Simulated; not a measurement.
Molecular dynamics of AlClH$_{2}$

Input file:

```yaml
crystal:
  periodic: [false, false, false]
  atoms:
    - { symbol: Al, position_ang: [0.230039, -3.0e-06, -0.649476] }
    - { symbol: Cl, position_ang: [1.33899, 3.0e-06, 1.827958] }
    - { symbol: H, position_ang: [1.718175, -3.0e-06, 0.254507] }
    - { symbol: H, position_ang: [-1.340202, 2.0e-06, -0.308789] }
basis:
  gaussian: { orbitals: def2-mTZVP }
hamiltonian:
  xc: b3lyp
  dispersion: d4
md:
  timestep: 0.5
  n_steps: 200
  ensemble: nve
  temperature: 100.0
  initial_velocities: maxwell_boltzmann
  seed: 9573
```

Command:

```bash
$ dft run input.yaml --threads 1 --pin off --max-ram 2048MiB --backend cpu --events-out ev --progress --plain --runs-dir out
```

It starts at the highest image of a converged band. Of that band: Neighbouring images differ by up to 1.4 eV, so the band resolves the path poorly. A vibrational analysis at the climbing image gives one clearly imaginary mode, 792i cm⁻¹: a first-order saddle point.

Output, in part (step lines, the closing report, with atoms numbered from 0):

```
md step     0: t =     0.00 fs  T =   100.0 K  F+E_penalty+E_count = -19151.92188434 eV  E_kin = 0.025852 eV  conserved = -19151.89603234 eV  (25 SCF iters)
md step     1: t =     0.50 fs  T =    98.9 K  F+E_penalty+E_count = -19151.92160729 eV  E_kin = 0.025576 eV  conserved = -19151.89603110 eV  (22 SCF iters)
md step     2: t =     1.00 fs  T =    95.3 K  F+E_penalty+E_count = -19151.92067511 eV  E_kin = 0.024649 eV  conserved = -19151.89602631 eV  (21 SCF iters)
md step     3: t =     1.50 fs  T =    89.5 K  F+E_penalty+E_count = -19151.91916480 eV  E_kin = 0.023146 eV  conserved = -19151.89601837 eV  (22 SCF iters)
md step     4: t =     2.00 fs  T =    82.0 K  F+E_penalty+E_count = -19151.91720332 eV  E_kin = 0.021195 eV  conserved = -19151.89600799 eV  (22 SCF iters)
md step     5: t =     2.50 fs  T =    73.3 K  F+E_penalty+E_count = -19151.91495616 eV  E_kin = 0.018960 eV  conserved = -19151.89599615 eV  (22 SCF iters)
md step     6: t =     3.00 fs  T =    64.3 K  F+E_penalty+E_count = -19151.91261184 eV  E_kin = 0.016628 eV  conserved = -19151.89598397 eV  (22 SCF iters)
md step     7: t =     3.50 fs  T =    55.7 K  F+E_penalty+E_count = -19151.91036391 eV  E_kin = 0.014391 eV  conserved = -19151.89597263 eV  (21 SCF iters)
[... lines left out ...]
Total energy: -19153.26151043 eV, -703.8693779612 hartree
Atom 0 at     0.223893     0.010788    -0.537068 Å, force     1.241413    -0.223098     0.351995 eV/Å
Atom 1 at     1.343750    -0.006917     1.819774 Å, force    -1.609316    -0.034935    -2.117349 eV/Å
Atom 2 at     1.695463     0.226810    -1.301690 Å, force    -1.194895    -0.077721     0.250140 eV/Å
Atom 3 at    -1.320385    -0.272269    -1.473645 Å, force     1.562798     0.335754     1.515214 eV/Å
Dipole moment:    -0.507242     0.022063    -0.637447 e Å
```

The steps, from the saved trajectory:

```json
{"time (fs)": "0", "T (K)": "100", "potential energy less start (eV)": "0.000", "conserved less start (meV/atom)": "0.00"}
{"time (fs)": "3", "T (K)": "64", "potential energy less start (eV)": "0.009", "conserved less start (meV/atom)": "0.01"}
{"time (fs)": "6", "T (K)": "37", "potential energy less start (eV)": "0.016", "conserved less start (meV/atom)": "0.02"}
{"time (fs)": "9", "T (K)": "76", "potential energy less start (eV)": "0.006", "conserved less start (meV/atom)": "0.01"}
{"time (fs)": "12", "T (K)": "129", "potential energy less start (eV)": "-0.007", "conserved less start (meV/atom)": "0.01"}
{"time (fs)": "15", "T (K)": "200", "potential energy less start (eV)": "-0.026", "conserved less start (meV/atom)": "0.02"}
{"time (fs)": "18", "T (K)": "422", "potential energy less start (eV)": "-0.083", "conserved less start (meV/atom)": "0.06"}
{"time (fs)": "21", "T (K)": "1079", "potential energy less start (eV)": "-0.253", "conserved less start (meV/atom)": "0.09"}
{"time (fs)": "24", "T (K)": "2477", "potential energy less start (eV)": "-0.614", "conserved less start (meV/atom)": "0.09"}
{"time (fs)": "27", "T (K)": "4710", "potential energy less start (eV)": "-1.192", "conserved less start (meV/atom)": "-0.06"}
{"time (fs)": "30", "T (K)": "7040", "potential energy less start (eV)": "-1.795", "conserved less start (meV/atom)": "-0.27"}
{"time (fs)": "33", "T (K)": "8285", "potential energy less start (eV)": "-2.117", "conserved less start (meV/atom)": "-0.34"}
{"time (fs)": "36", "T (K)": "8072", "potential energy less start (eV)": "-2.062", "conserved less start (meV/atom)": "-0.30"}
{"time (fs)": "39", "T (K)": "6794", "potential energy less start (eV)": "-1.731", "conserved less start (meV/atom)": "-0.19"}
{"time (fs)": "42", "T (K)": "5442", "potential energy less start (eV)": "-1.381", "conserved less start (meV/atom)": "0.01"}
{"time (fs)": "45", "T (K)": "5580", "potential energy less start (eV)": "-1.417", "conserved less start (meV/atom)": "0.01"}
{"time (fs)": "48", "T (K)": "6965", "potential energy less start (eV)": "-1.776", "conserved less start (meV/atom)": "-0.44"}
{"time (fs)": "51", "T (K)": "7261", "potential energy less start (eV)": "-1.852", "conserved less start (meV/atom)": "-0.19"}
{"time (fs)": "54", "T (K)": "7046", "potential energy less start (eV)": "-1.798", "conserved less start (meV/atom)": "-0.64"}
{"time (fs)": "57", "T (K)": "4508", "potential energy less start (eV)": "-1.140", "conserved less start (meV/atom)": "-0.15"}
{"time (fs)": "60", "T (K)": "2590", "potential energy less start (eV)": "-0.643", "conserved less start (meV/atom)": "0.15"}
{"time (fs)": "63", "T (K)": "3836", "potential energy less start (eV)": "-0.966", "conserved less start (meV/atom)": "0.05"}
{"time (fs)": "66", "T (K)": "7497", "potential energy less start (eV)": "-1.914", "conserved less start (meV/atom)": "-0.48"}
{"time (fs)": "69", "T (K)": "9271", "potential energy less start (eV)": "-2.373", "conserved less start (meV/atom)": "-0.56"}
{"time (fs)": "72", "T (K)": "8743", "potential energy less start (eV)": "-2.236", "conserved less start (meV/atom)": "-0.28"}
{"time (fs)": "75", "T (K)": "7925", "potential energy less start (eV)": "-2.024", "conserved less start (meV/atom)": "-0.24"}
{"time (fs)": "78", "T (K)": "6854", "potential energy less start (eV)": "-1.746", "conserved less start (meV/atom)": "-0.04"}
{"time (fs)": "81", "T (K)": "6702", "potential energy less start (eV)": "-1.708", "conserved less start (meV/atom)": "-0.26"}
{"time (fs)": "84", "T (K)": "5656", "potential energy less start (eV)": "-1.439", "conserved less start (meV/atom)": "-0.67"}
{"time (fs)": "87", "T (K)": "1915", "potential energy less start (eV)": "-0.468", "conserved less start (meV/atom)": "0.32"}
{"time (fs)": "90", "T (K)": "1468", "potential energy less start (eV)": "-0.354", "conserved less start (meV/atom)": "-0.09"}
{"time (fs)": "93", "T (K)": "2748", "potential energy less start (eV)": "-0.686", "conserved less start (meV/atom)": "-0.27"}
{"time (fs)": "96", "T (K)": "3421", "potential energy less start (eV)": "-0.859", "conserved less start (meV/atom)": "-0.07"}
{"time (fs)": "99", "T (K)": "4710", "potential energy less start (eV)": "-1.192", "conserved less start (meV/atom)": "-0.12"}
```

All steps were run. The conserved energy stayed within 0.83 meV per atom of its start (net change -0.22 meV per atom), so the integration is sound. The kinetic energy rose, since the run started high on the potential surface and went downhill. A run of 0.1 ps of so small a system gives no equilibrium averages. The orbitals stay closed-shell, which can raise the energy where a bond breaks towards radicals; this wasn't checked here.

Between its relaxed ends the band would form Cl2–H3 and break Al1–Cl2, Al1–H3. These pairs go: Cl2–H3 1.62 → 3.15 Å, Al1–Cl2 2.71 → 2.61 Å, Al1–H3 1.74 → 1.67 Å. In the last frame they stand as before the step (other bonds may differ from the relaxed reactants and products). It ends as one piece, AlClH2. Pairs count as bonded within 1.25 times the sum of covalent radii (0.12 Å more for H–H).

Last frame:

```xyz
4
Properties=species:S:1:pos:R:3
Al 0.224 0.011 -0.537
Cl 1.344 -0.007 1.820
H 1.696 0.227 -1.302
H -1.320 -0.272 -1.474
```

The run took 93 s on 1 thread of Intel(R) Xeon(R) 6975P-C (Granite Rapids), on a shared host, peak memory 0.11 GiB.
